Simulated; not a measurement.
**Four-centre ligand exchange**

Start structure (CH8AlN, closed shell), relaxed at PBE0-D4/def2-TZVP:

Al1  (0.122, -1.329, 0.906)
H2  (1.294, -1.875, -0.045)
H3  (-1.381, -1.740, 0.521)
H4  (0.461, -1.132, 2.462)
H5  (0.996, 1.039, 0.542)
N6  (0.096, 0.629, 0.310)
C7  (-0.193, 0.805, -1.121)
H8  (-0.594, 1.118, 0.873)
H9  (-0.201, 1.857, -1.416)
H10  (-1.163, 0.358, -1.338)
H11  (0.563, 0.271, -1.696)
(Å)

The step: CH₅N ([CH3][NH2]) + AlH₃ → CH₆AlN ([CH3][NH][AlH2]) + H₂; bonds formed: H2–H5; dative contacts that become bonds: Al1–N6; bonds broken: Al1–H2, H5–N6. Computed with an electronic-structure code (basis: def2-TZVPP and def2-QZVPP); correlated methods freeze the cores. Extrapolation: Hartree–Fock as exp(−7.88 √X), correlation as X^−2.97. Energies below are by CCSD(T) at an estimated basis limit (MP2 extrapolated from triple and quadruple zeta, plus CCSD(T) − MP2 in triple zeta).

(1) What are the electronic barrier and the energy of the step, from the start structure to the end structure? (An estimate is asked for; the value comes from the calculation.)

T1 diagnostic: at most 0.011.

## Answers

(1) Computed: Barrier 1.481 eV; step energy 0.549 eV (uphill); reverse barrier, their difference, 0.932 eV. Barrier and step energy count from the start structure, the reverse barrier from the end structure.

The saddle point: One imaginary mode of 1199i cm⁻¹.
```json
{"pair": "Al1–N6", "start (Å)": "2.05", "saddle (Å)": "1.89", "end (Å)": "1.77"}
{"pair": "H2–H5", "start (Å)": "2.99", "saddle (Å)": "0.99", "end (Å)": "0.75"}
{"pair": "Al1–H2", "start (Å)": "1.61", "saddle (Å)": "1.83", "end (Å)": "2.76"}
{"pair": "H5–N6", "start (Å)": "1.02", "saddle (Å)": "1.43", "end (Å)": "3.14"}
```

Zero-point energy (harmonic, PBE0-D4): ZPE is 2.392 eV at the start and 2.232 eV at the saddle, so the barrier goes from 1.481 to 1.321 eV.

First-order rate constant out of the start structure at 898 K by transition-state theory, with harmonic vibrational free energies alone and no tunnelling: ΔA‡ = 1.367 eV, so k = (kB T/h) exp(−ΔA‡/kB T) ≈ 10^6 s⁻¹ (an order of magnitude at best: rotation, the number of equivalent paths and anharmonicity are left out).

The step is the kind of exchange with an N–H group that builds nitride films in atomic layer and chemical vapour deposition.

Labels in which every atom is bracketed show which atoms are joined, not bond orders.

For scale, one of the runs: CCSD(T)/def2-TZVPP, 216 basis functions, launched by `dft run in.yaml --threads 2 --pin off --events-out ev --progress --plain --max-ram 4352MiB`. The run took 26 s on 2 CPU threads of an Intel Xeon 6975P-C (shared host), with 3.3 GiB of host memory at its peak.
